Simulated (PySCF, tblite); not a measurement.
**C2H5FO2, a small molecule taken as a stand-in for a surface group (C site with back bonds C, O, O): NMR shifts, core binding energies, electronic excitations and spin-spin couplings**

Wanted: the NMR shifts, core binding energies, electronic excitations and spin-spin couplings for `CC(O)(O)F`.

Computed with tblite 0.8.0 and PySCF 2.14.0; each step states its level. No surroundings beyond the atoms listed, unless a continuum is named. Atoms count from 0, parts from 1.

## Step 1: Starting point

10 atoms, charge 0, multiplicity 1; geometry: distance geometry start.

## Step 2: Relaxing the cluster with GFN2-xTB

The job: settings as JSON, then the geometry in Å.

```
{"job": {"kind": "relax", "xc": "GFN2-xTB", "basis": "xTB"}, "charge": 0, "multiplicity": 1}
C     -0.460945     0.218522     0.377884
C      0.991926    -0.141141     0.107483
O     -1.344400    -0.819324     0.001495
O     -0.724957     1.331849    -0.446053
F     -0.612954     0.474311     1.704266
H      1.135727    -1.218223     0.275498
H      1.305538     0.185878    -0.918128
H      1.618299     0.445871     0.848391
H     -0.897707    -1.497197    -0.589160
H     -1.039315     1.007426    -1.305719
```

Level: GFN2-xTB geometry optimisation, gas phase.

On the command line:

```
> OMP_NUM_THREADS=1 python cluster_run.py task.json out
```

This one command runs all jobs of the session in turn.

Log:

```text
step      E/eV     max force
  0    -535.69234    1.874
  1    -535.83707    1.000
  2    -535.90548    0.760
  3    -535.92955    0.397
  4    -535.94618    0.325
  5    -535.95640    0.382
  6    -535.96932    0.373
  7    -535.97730    0.247
  8    -535.98331    0.199
  9    -535.98878    0.281
 10    -535.99581    0.384
 11    -536.00687    0.414
 12    -536.02664    0.756
 13    -536.05313    1.302
 14    -536.10553    0.945
 15    -536.16663    1.210
 16    -536.06040    3.623
 17    -536.21890    1.186
 18    -536.24275    0.659
 19    -536.28126    0.396
 20    -536.31251    0.835
 21    -536.34034    0.412
 22    -536.36711    0.279
 23    -536.37304    0.257
 24    -536.38208    0.211
 25    -536.38812    0.218
 26    -536.39324    0.172
 27    -536.39703    0.197
 28    -536.39979    0.224
 29    -536.40311    0.158
 30    -536.40601    0.167
 31    -536.40853    0.167
 32    -536.41115    0.153
 33    -536.41362    0.134
 34    -536.41537    0.102
 35    -536.41664    0.084
 36    -536.41774    0.097
 37    -536.41874    0.108
 38    -536.41944    0.083
 39    -536.41981    0.052
 40    -536.42008    0.056
 41    -536.42041    0.065
 42    -536.42092    0.087
 43    -536.42159    0.099
 44    -536.42231    0.078
 45    -536.42290    0.062
 46    -536.42331    0.055
 47    -536.42350    0.039
 48    -536.42359    0.026
 49    -536.42366    0.029
 50    -536.42374    0.026
 51    -536.42383    0.030
 52    -536.42390    0.021
 53    -536.42394    0.022
 54    -536.42398    0.024
 55    -536.42404    0.028
 56    -536.42413    0.037
 57    -536.42423    0.032
 58    -536.42430    0.026
 59    -536.42437    0.026
 60    -536.42446    0.035
 61    -536.42455    0.033
 62    -536.42465    0.033
 63    -536.42477    0.031
 64    -536.42490    0.033
 65    -536.42503    0.037
 66    -536.42516    0.030
 67    -536.42527    0.030
 68    -536.42537    0.027
 69    -536.42544    0.029
 70    -536.42548    0.016
 71    -536.42550    0.013
 72    -536.42552    0.011
 73    -536.42553    0.016
 74    -536.42555    0.015
 75    -536.42556    0.008
```

Relaxation path:

```
step  energy from step 0 (eV)  largest force (eV/Å)
   0                   0.0000                1.8733
   3                  -0.2372                0.3974
   6                  -0.2770                0.3731
   9                  -0.2964                0.2804
  12                  -0.3343                0.7566
  15                  -0.4743                1.2101
  18                  -0.5504                0.6583
  21                  -0.6480                0.4124
  24                  -0.6897                0.2104
  27                  -0.7047                0.1968
  30                  -0.7137                0.1662
  33                  -0.7213                0.1333
  36                  -0.7254                0.0973
  39                  -0.7275                0.0521
  42                  -0.7286                0.0872
  45                  -0.7306                0.0620
  48                  -0.7313                0.0259
  51                  -0.7315                0.0295
  54                  -0.7316                0.0247
  57                  -0.7319                0.0318
  60                  -0.7321                0.0347
  63                  -0.7324                0.0316
  66                  -0.7328                0.0302
  69                  -0.7331                0.0292
  72                  -0.7332                0.0114
  75                  -0.7332                0.0081
```

Distances of close pairs at the start and the end, largest changes first:

```
 bond  before (Å)  after (Å)  change (Å)
C0–O3       1.410      1.350      -0.060
C0–F4       1.359      1.418      +0.059
C1–H7       1.134      1.085      -0.049
O2–H8       1.004      0.964      -0.040
C0–O2       1.414      1.375      -0.039
C1–H6       1.121      1.086      -0.036
C1–H5       1.100      1.087      -0.013
O3–H9       0.971      0.967      -0.004
```

## Step 3: Optimising the geometry at PBE0-D3(BJ)/def2-SVP

The job: settings as JSON, then the geometry in Å.

```
{"job": {"xc": "PBE0", "basis": "def2-SVP", "d3": "d3bj", "grid": 2, "kind": "geom", "shake": 0.01}, "charge": 0, "multiplicity": 1}
C     -0.354488     0.141078     0.059135
C      1.102737    -0.164968     0.114055
O     -1.167977    -0.775783    -0.593688
O     -0.538437     1.381161    -0.509883
F     -0.848156     0.206917     1.381138
H      1.261255    -1.066487     0.685174
H      1.489110    -0.284527    -0.896411
H      1.640974     0.669552     0.591519
H     -1.024433    -1.638718    -0.172112
H     -1.519032     1.506192    -0.657453
```

Log:

```text
step   0  E = -328.93838612  max force = 0.031211
step   1  E = -328.93815532  max force = 0.020581
step   2  E = -328.94064188  max force = 0.006569
step   3  E = -328.94122896  max force = 0.002242
step   4  E = -328.94135418  max force = 0.001040
step   5  E = -328.94146653  max force = 0.002024
step   6  E = -328.94157123  max force = 0.002077
step   7  E = -328.94159629  max force = 0.000884
step   8  E = -328.94160033  max force = 0.000226
optimisation converged
```

It took 49 s on 1 thread of Arm Neoverse V1, shared host; peak memory 0.5 GiB.

Along the way: (the energy doesn't fall at every step)

```
step  energy from step 0 (eV)  largest force component (eV/Å)
   0                   0.0000                          1.6049
   1                   0.0063                          1.0583
   2                  -0.0614                          0.3378
   3                  -0.0774                          0.1153
   4                  -0.0808                          0.0535
   5                  -0.0838                          0.1041
   6                  -0.0867                          0.1068
   7                  -0.0874                          0.0455
   8                  -0.0875                          0.0116
```

Distances of close pairs at the start and the end, largest changes first:

```
 bond  before (Å)  after (Å)  change (Å)
O3–H9       0.999      0.967      -0.033
C0–F4       1.413      1.391      -0.022
C0–O3       1.377      1.356      -0.021
C1–H5       1.079      1.099      +0.020
C0–C1       1.490      1.509      +0.019
C0–O2       1.389      1.379      -0.009
C1–H6       1.088      1.097      +0.009
O2–H8       0.971      0.964      -0.007
```

The final coordinates are the input of the step that follows.

```
                         at the end point                value
  point group (found at 0.08 Å tolerance)                   C1
rotational constants (GHz, main isotopes)  5.469, 5.218, 5.046
                        dipole moment (D)                 1.42
```

## Step 4: Nuclear shieldings: PBE0/pcSseg-2

The job: settings as JSON, then the geometry in Å.

```
{"job": {"kind": "nmr", "xc": "PBE0", "basis": "pcSseg-2"}, "charge": 0, "multiplicity": 1}
C     -0.377193    -0.134272     0.042176
C      0.929480     0.598515     0.221415
O     -0.317922    -1.193836    -0.839096
O     -1.334764     0.723847    -0.388399
F     -0.739257    -0.658718     1.278388
H      1.688475    -0.082632     0.629936
H      1.267478     0.985358    -0.748221
H      0.793139     1.435222     0.918544
H      0.224765    -1.886651    -0.445963
H     -2.090082     0.187191    -0.663691
```

With the program's defaults for keys left out, this is: GIAO PBE0/pcSseg-2 NMR shielding, non-relativistic, gas phase.

Log:

```text
coarse grid: 8536 points
cycle   1  E = -329.1701742597  dE =  7.177e-01  |g| = 9.846e-01  |ddm| = 1.983e+00
cycle   2  E = -329.0358719415  dE =  1.343e-01  |g| = 1.356e+00  |ddm| = 1.130e+00
cycle   3  E = -329.3320460522  dE = -2.962e-01  |g| = 7.117e-02  |ddm| = 6.811e-01
cycle   4  E = -329.3328736061  dE = -8.276e-04  |g| = 3.457e-02  |ddm| = 5.959e-02
cycle   5  E = -329.3331255091  dE = -2.519e-04  |g| = 6.199e-03  |ddm| = 2.170e-02
cycle   6  E = -329.3331295411  dE = -4.032e-06  |g| = 3.139e-03  |ddm| = 4.019e-03
final grid: 83296 points
cycle   7  E = -329.3265904681  dE = -9.639e-05  |g| = 8.938e-03  |ddm| = 3.108e-02
cycle   8  E = -329.3265771386  dE =  1.333e-05  |g| = 1.252e-02  |ddm| = 9.555e-03
cycle   9  E = -329.3266037623  dE = -2.662e-05  |g| = 7.687e-04  |ddm| = 5.895e-03
cycle  10  E = -329.3266038296  dE = -6.731e-08  |g| = 4.543e-04  |ddm| = 5.673e-04
cycle  11  E = -329.3266038660  dE = -3.638e-08  |g| = 8.025e-05  |ddm| = 2.333e-04
cycle  12  E = -329.3266038668  dE = -8.182e-10  |g| = 2.501e-05  |ddm| = 4.473e-05
converged SCF energy = -329.3266038668

GIAO shielding tensors (ppm)
atom      isotropic    diamagn.    paramagn.     s11        s22        s33       span
  0 C       58.920     236.991    -178.072     46.886     54.447     75.426     28.540
  1 C      157.632     243.703     -86.071    141.898    145.681    185.317     43.419
  2 O      202.374     386.538    -184.164    143.446    192.785    270.892    127.446
  3 O      210.740     385.566    -174.826    165.178    192.312    274.730    109.552
  4 F      233.490     472.977    -239.486    138.627    212.884    348.960    210.333
  5 H       30.048      30.257      -0.208     26.866     28.372     34.907      8.040
  6 H       29.709      29.538       0.170     26.359     27.739     35.028      8.669
  7 H       29.447      29.156       0.290     25.978     27.629     34.733      8.754
  8 H       29.114      31.810      -2.697     22.467     25.410     39.464     16.998
  9 H       28.645      30.298      -1.654     22.178     25.158     38.598     16.420
```

Wall time 44 s (1 thread of Arm Neoverse V1, shared host); peak memory 0.9 GiB.

The references, computed at this level on geometries of the same kind, shield at (ppm): ¹H TMS 31.25, ¹³C TMS 184.1, ¹⁹F CFCl3 175.8, ¹⁷O H2O 328.2. Their shielding less the atom's gives the shift. The references are single molecules in the gas phase, so shifts against H2O, NH3, PH3, H3PO4 or CFCl3 are not on the usual liquid scales and can be off by tens of ppm.

```
atoms                        environment  σ (ppm)  δ (ppm)
   C0         carbon bonded to C, F, 2 O     58.9    125.2
   C1            carbon bonded to C, 3 H    157.6     26.5
   H9  hydrogen on an oxygen bonded to C    28.64     2.60
   H8  hydrogen on an oxygen bonded to C    29.11     2.13
   H7   hydrogen on a carbon bonded to C    29.45     1.80
   H6   hydrogen on a carbon bonded to C    29.71     1.54
   H5   hydrogen on a carbon bonded to C    30.05     1.20
   O2              oxygen bonded to C, H    202.4    125.8
   O3              oxygen bonded to C, H    210.7    117.4
   F4               fluorine bonded to C    233.5    -57.7
```

Charges from the same density, by scheme (e):

```
atoms  Mulliken    IAO  Hirshfeld  ESP fit
   C0      0.58   0.66       0.21     0.80
   C1     -0.06  -0.46      -0.14    -0.59
   O2     -0.39  -0.55      -0.22    -0.66
   O3     -0.37  -0.52      -0.21    -0.59
   F4     -0.30  -0.36      -0.14    -0.34
```

Mayer bond orders: C0–C1 0.98, C0–O2 1.04, C0–O3 1.13, C0–F4 0.92.

## Step 5: Core holes by ΔSCF: SCAN, X2C

Settings changed since step 4:

```diff
@@ -1,2 +1,2 @@
-{"job": {"kind": "nmr", "xc": "PBE0", "basis": "pcSseg-2"}, "charge": 0, "multiplicity": 1}
+{"job": {"kind": "xps", "holes": 5}, "charge": 0, "multiplicity": 1}
 C     -0.377193    -0.134272     0.042176
```

Level: delta-SCF UKS SCAN, pcX-2 on the ionised atom, pcseg-1 elsewhere, spin-free X2C.

Log:

```text
ground state, core basis on atom 0 (C), 126 functions
  cycle   1  E = -329.44468495  |g| = 9.26e-01
  cycle   2  E = -329.23020218  |g| = 1.44e+00
  cycle   3  E = -329.59399493  |g| = 1.10e-01
  cycle   4  E = -329.59641435  |g| = 3.97e-02
  cycle   5  E = -329.59677098  |g| = 7.18e-03
  cycle   6  E = -329.59676963  |g| = 6.99e-03
  cycle   7  E = -329.59677804  |g| = 8.08e-04
  cycle   8  E = -329.59677876  |g| = 1.64e-04
  E(ground) = -329.60226936 Eh
hole in C 1s of atom 0
  cycle   1  E = -318.17413401  |g| = 1.51e+00
  cycle   2  E = -316.86161179  |g| = 2.37e+00
  cycle   3  E = -318.63180522  |g| = 4.78e-01
  cycle   4  E = -318.69154486  |g| = 2.22e-01
  cycle   5  E = -318.70791008  |g| = 5.60e-02
  cycle   6  E = -318.70874128  |g| = 3.43e-02
  cycle   7  E = -318.70914291  |g| = 8.74e-03
  cycle   8  E = -318.70917724  |g| = 3.38e-03
  cycle   9  E = -318.70918456  |g| = 2.07e-03
  cycle  10  E = -318.70918704  |g| = 1.21e-03
  cycle  11  E = -318.70918712  |g| = 3.77e-04
  E(ion) = -318.71534860 Eh   <S^2> = 0.7736   hole on atom = 1.000   binding energy = 296.248 eV
ground state, core basis on atom 1 (C), 126 functions
  cycle   1  E = -329.58523892  |g| = 6.00e-02
  cycle   2  E = -329.58519457  |g| = 2.77e-02
  cycle   3  E = -329.58523996  |g| = 2.37e-02
  cycle   4  E = -329.58534790  |g| = 5.35e-03
  cycle   5  E = -329.58535212  |g| = 6.48e-04
  cycle   6  E = -329.58535351  |g| = 1.21e-04
  E(ground) = -329.59272413 Eh
hole in C 1s of atom 1
  cycle   1  E = -318.33534295  |g| = 1.50e+00
  cycle   2  E = -317.81026433  |g| = 1.73e+00
  cycle   3  E = -318.83456214  |g| = 3.63e-01
  cycle   4  E = -318.86389350  |g| = 2.31e-01
  cycle   5  E = -318.88148845  |g| = 3.70e-02
  cycle   6  E = -318.88183753  |g| = 1.53e-02
  cycle   7  E = -318.88190713  |g| = 8.32e-03
  cycle   8  E = -318.88193342  |g| = 2.78e-03
  cycle   9  E = -318.88193715  |g| = 1.01e-03
  cycle  10  E = -318.88193769  |g| = 7.35e-04
  cycle  11  E = -318.88193706  |g| = 2.41e-04
  E(ion) = -318.88913398 Eh   <S^2> = 0.7674   hole on atom = 1.000   binding energy = 291.260 eV
ground state, core basis on atom 2 (O), 126 functions
  cycle   1  E = -329.61440219  |g| = 9.38e-02
  cycle   2  E = -329.61428757  |g| = 3.75e-02
  cycle   3  E = -329.61418575  |g| = 4.54e-02
  cycle   4  E = -329.61451663  |g| = 4.14e-03
  cycle   5  E = -329.61451976  |g| = 1.03e-03
  cycle   6  E = -329.61451997  |g| = 2.20e-04
  E(ground) = -329.61970457 Eh
hole in O 1s of atom 2
  cycle   1  E = -308.98314625  |g| = 2.21e+00
  cycle   2  E = -308.48554412  |g| = 2.23e+00
  cycle   3  E = -309.68507136  |g| = 5.45e-01
  cycle   4  E = -309.73110037  |g| = 3.80e-01
  cycle   5  E = -309.77829118  |g| = 4.75e-02
  cycle   6  E = -309.77877060  |g| = 2.80e-02
  cycle   7  E = -309.77905865  |g| = 7.74e-03
  cycle   8  E = -309.77907657  |g| = 3.16e-03
  cycle   9  E = -309.77908146  |g| = 6.87e-04
  cycle  10  E = -309.77908190  |g| = 2.09e-04
  E(ion) = -309.78501481 Eh   <S^2> = 0.7618   hole on atom = 1.000   binding energy = 539.729 eV
ground state, core basis on atom 3 (O), 126 functions
  cycle   1  E = -329.61397568  |g| = 1.03e-01
  cycle   2  E = -329.61320135  |g| = 8.25e-02
  cycle   3  E = -329.61395800  |g| = 4.96e-02
  cycle   4  E = -329.61439143  |g| = 3.05e-03
  cycle   5  E = -329.61439295  |g| = 1.19e-03
  cycle   6  E = -329.61439209  |g| = 1.15e-04
  E(ground) = -329.61955977 Eh
hole in O 1s of atom 3
  cycle   1  E = -308.98548218  |g| = 2.21e+00
  cycle   2  E = -308.52800234  |g| = 2.20e+00
  cycle   3  E = -309.69708199  |g| = 5.13e-01
  cycle   4  E = -309.73639217  |g| = 3.56e-01
  cycle   5  E = -309.77727011  |g| = 5.16e-02
  cycle   6  E = -309.77787670  |g| = 2.87e-02
  cycle   7  E = -309.77816836  |g| = 7.84e-03
  cycle   8  E = -309.77818890  |g| = 2.82e-03
  cycle   9  E = -309.77819162  |g| = 7.61e-04
  cycle  10  E = -309.77819262  |g| = 2.21e-04
  E(ion) = -309.78396961 Eh   <S^2> = 0.7613   hole on atom = 1.000   binding energy = 539.754 eV
ground state, core basis on atom 4 (F), 126 functions
  cycle   1  E = -329.62901901  |g| = 1.25e-01
  cycle   2  E = -329.62799006  |g| = 9.61e-02
  cycle   3  E = -329.62885770  |g| = 6.37e-02
  cycle   4  E = -329.62951723  |g| = 6.43e-03
  cycle   5  E = -329.62952330  |g| = 9.88e-04
  cycle   6  E = -329.62952295  |g| = 2.01e-04
  E(ground) = -329.63896145 Eh
hole in F 1s of atom 4
  cycle   1  E = -303.28676491  |g| = 2.58e+00
  cycle   2  E = -303.04655233  |g| = 2.26e+00
  cycle   3  E = -304.04551337  |g| = 6.05e-01
  cycle   4  E = -304.10980440  |g| = 4.29e-01
  cycle   5  E = -304.17668642  |g| = 3.48e-02
  cycle   6  E = -304.17701086  |g| = 1.79e-02
  cycle   7  E = -304.17715896  |g| = 4.05e-03
  cycle   8  E = -304.17716303  |g| = 2.80e-03
  cycle   9  E = -304.17716620  |g| = 5.95e-04
  cycle  10  E = -304.17716623  |g| = 1.18e-04
  E(ion) = -304.19275692 Eh   <S^2> = 0.7573   hole on atom = 1.000   binding energy = 692.426 eV
```

Wall time 29 s (1 thread of Arm Neoverse V1, shared host); peak memory 0.42 GiB.

Binding energies by hole, beside the orbital energy of the ground state; the difference holds orbital relaxation and, for a density functional, its self-interaction error:

```
     hole  stands for                 environment  ΔSCF (eV)  −ε (eV)   ⟨S²⟩
C1s on C0          C0  carbon bonded to C, F, 2 O     296.25    278.5  0.774
C1s on C1          C1     carbon bonded to C, 3 H     291.26    273.8  0.767
O1s on O2          O2       oxygen bonded to C, H     539.73    517.4  0.762
O1s on O3          O3       oxygen bonded to C, H     539.75    517.3  0.761
F1s on F4          F4        fluorine bonded to C     692.43    666.4  0.757
```

## Step 6: Excited states and response: CAM-B3LYP/def2-SVPD

Settings changed since step 5:

```diff
@@ -1,2 +1,2 @@
-{"job": {"kind": "xps", "holes": 5}, "charge": 0, "multiplicity": 1}
+{"job": {"kind": "uv", "xc": "CAM-B3LYP", "basis": "def2-SVPD", "nstates": 6, "ntriplets": 2, "ip": true}, "charge": 0, "multiplicity": 1}
 C     -0.377193    -0.134272     0.042176
```

Method: TDDFT CAM-B3LYP/def2-SVPD, vertical, gas phase, core orbitals frozen in the response.

Log:

```text
coarse grid: 8536 points
cycle   1  E = -328.9719141257  dE =  7.491e-01  |g| = 9.488e-01  |ddm| = 3.811e+00
cycle   2  E = -328.9272924127  dE =  4.462e-02  |g| = 1.124e+00  |ddm| = 2.801e+00
cycle   3  E = -329.1372057596  dE = -2.099e-01  |g| = 4.891e-02  |ddm| = 1.478e+00
cycle   4  E = -329.1376336147  dE = -4.279e-04  |g| = 2.015e-02  |ddm| = 1.042e-01
cycle   5  E = -329.1377265496  dE = -9.293e-05  |g| = 5.029e-03  |ddm| = 3.232e-02
cycle   6  E = -329.1377321040  dE = -5.554e-06  |g| = 1.478e-03  |ddm| = 8.785e-03
final grid: 83296 points
cycle   7  E = -329.1996256831  dE = -2.682e-05  |g| = 2.790e-03  |ddm| = 4.659e-02
cycle   8  E = -329.1996256916  dE = -8.499e-09  |g| = 3.024e-03  |ddm| = 7.420e-03
cycle   9  E = -329.1996273469  dE = -1.655e-06  |g| = 2.954e-04  |ddm| = 2.988e-03
cycle  10  E = -329.1996273594  dE = -1.246e-08  |g| = 1.643e-04  |ddm| = 4.130e-04
cycle  11  E = -329.1996273650  dE = -5.590e-09  |g| = 2.813e-05  |ddm| = 2.291e-04
cycle  12  E = -329.1996273651  dE = -1.396e-10  |g| = 1.174e-05  |ddm| = 4.097e-05
converged SCF energy = -329.1996273651

Static polarisability (au): isotropic 37.015, principal 34.800 37.409 38.835

Singlet excitations
state   eV       nm        f      main configurations
  1   8.1785    151.6   0.02570   H->L 0.85
  2   8.6589    143.2   0.01701   H-1->L 0.64, H-1->L+1 0.29
  3   9.4687    130.9   0.03976   H-2->L 0.41, H->L+1 0.26, H-1->L+1 0.09
  4   9.5385    130.0   0.00744   H->L+1 0.56, H-2->L 0.27
  5   9.7482    127.2   0.00777   H-1->L+1 0.43, H-1->L 0.25, H-2->L 0.19
  6  10.0931    122.8   0.00363   H->L+2 0.76

Triplet excitations (Tamm-Dancoff, eV): 7.8530 8.3304
Vertical ionisation energy (delta-SCF) = 13.0620 eV
```

Wall time 2.4 min (1 thread of Arm Neoverse V1, shared host); peak memory 0.74 GiB.

Frontier orbitals and where they lie:

```
orbital      eV                      atoms
 HOMO−3  -12.56  O3 46 %, C1 15 %, O2 12 %
 HOMO−2  -11.90  F4 40 %, O2 21 %, C1 16 %
 HOMO−1  -11.09   O3 71 %, F4 14 %, O2 4 %
   HOMO  -10.85   O2 64 %, C1 12 %, C0 7 %
   LUMO    0.92  O2 23 %, H8 15 %, C1 14 %
 LUMO+1    1.82  O3 33 %, O2 26 %, H9 19 %
 LUMO+2    2.14  C1 23 %, H6 15 %, O2 15 %
```

With each of the 6 states as a Gaussian band of 0.4 eV half-width at 1/e, the curve within the window shown has maxima at 149 nm (ε 1,300), 130 nm (ε 2,100) L/(mol cm). Beyond the last state computed it falls off for lack of states. The curve at chosen wavelengths:

(nm, ε (L/mol/cm)): (119, 118), (121, 273), (123, 563), (124, 779), (126, 1336), (128, 1890), (130, 2138), (131, 2089), (133, 1710), (135, 1207), (137, 859), (138, 781), (140, 782), (142, 901), (144, 1041), (145, 1105), (147, 1208), (149, 1257), (151, 1218), (152, 1160), (154, 977), (156, 739), (158, 502), (159, 398), (161, 232), (163, 122)

Ground-state properties from the same run:

```
           property  computed
  dipole moment (D)      1.49
polarisability (Å³)      5.49
 HOMO–LUMO gap (eV)     11.77
      −ε(HOMO) (eV)     10.85
```

(Continued in part 2 of 2.)
